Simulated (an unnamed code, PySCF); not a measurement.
Gas-phase reaction (SMILES): CC(C)C [2-methylpropane] → C[CH]C + [CH3] (CH3); the C-C bond at the site shown breaks (other sites are not compared here).

Structures are relaxed separately at B3LYP-D3(BJ)/def2-TZVP in the unnamed code. Cores are frozen in the correlated levels unless marked. Open shells are spin-unrestricted. Spin-orbit coupling is left out. Non-relativistic. CBS(X,Y): correlation extrapolated as X^-3; Hartree-Fock from the larger set. [CCSD(T)-MP2]/basis is that difference in the basis named. Thermal terms are rigid-rotor harmonic-oscillator values from B3LYP-D3(BJ) frequencies (PySCF) at 298.15 K and 1 atm. 1 Eh = 627.5095 kcal/mol. Electronic entropy comes from spin alone.

```tsv
species	E, RI-MP2/CBS(cc-pVTZ,cc-pVQZ)+[CCSD(T)-MP2]/cc-pVTZ (unnamed code) (Eh)	E, PBE0-D4/def2-TZVPD (unnamed code + dftd4) (Eh)	H - E (Eh)	G - E (Eh)
CC(C)C	-158.24115	-158.31535	0.13782	0.10460
C[CH]C	-118.30800	-118.37083	0.09378	0.06039
[CH3] (CH3)	-39.78133	-39.79966	0.03371	0.01164
```

Task: Work out ΔE and ΔH, ΔG, ΔS and the equilibrium constant at 298.15 K at the first level, then ΔH at the second.

Result: 
1. ΔE = [(-118.30800) + (-39.78133)] - [(-158.24115)] = 0.15182 Eh = 95.3 kcal/mol at RI-MP2/CBS(cc-pVTZ,cc-pVQZ)+[CCSD(T)-MP2]/cc-pVTZ.
2. The terms H - E add up to -0.01033 Eh, so ΔH = (0.15182 + (-0.01033))×627.5095 = 88.8 kcal/mol.
3. The terms G - E add up to -0.03257 Eh, so ΔG = 74.8 kcal/mol, and ΔS = (-0.01033 - (-0.03257))×627509.5/298.15 = 46.8 cal/(mol K).
4. log10 K = -ΔG/(RT ln 10) = -54.8, with RT ln 10 = 1.3642 kcal/mol.
5. With ΔH and ΔS taken as constant, ΔG changes sign near ΔH/ΔS = 1900 K, a rough figure that leaves out heat capacities.
6. At PBE0-D4/def2-TZVPD the same steps give ΔE = 90.9 and ΔH = 84.4 kcal/mol, a shift of -4.4 from the first level.
7. Tabulated enthalpies of formation (CC(C)C -32.4 kcal/mol, ATcT 1.112; C[CH]C 21.5 kcal/mol, G2/97 table; [CH3] (CH3) 35.0 kcal/mol, ATcT 1.112) give ΔH = 88.9, so the errors are -0.1 and -4.5 kcal/mol; the tables hold anharmonic motion, scalar relativity, spin-orbit effects, which both levels lack, and core correlation, which the frozen-core level lacks. G2/97 and CRC values are older and not checked against later work.
